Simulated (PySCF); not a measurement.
Level of theory: B3LYP-D3(BJ)/def2-TZVP // B3LYP-D3(BJ)/def2-SVP in PySCF. All species are isolated molecules in the gas phase. B3LYP has the VWN-RPA correlation part, as in Gaussian. 

Reference species (SMILES): `N` (neutral, multiplicity 1).

```yaml
HOMO–LUMO gap: 8.03 eV
HOMO: -7.45 eV
```

Changed species: `c1ccncc1` (free base pyridine; the reference has free base NH3).

Q: Predict the effect on the HOMO–LUMO gap and HOMO.

A: the HOMO–LUMO gap falls by 1.93 eV, to 6.10 eV; the HOMO goes up by 0.29 eV, to -7.16 eV.
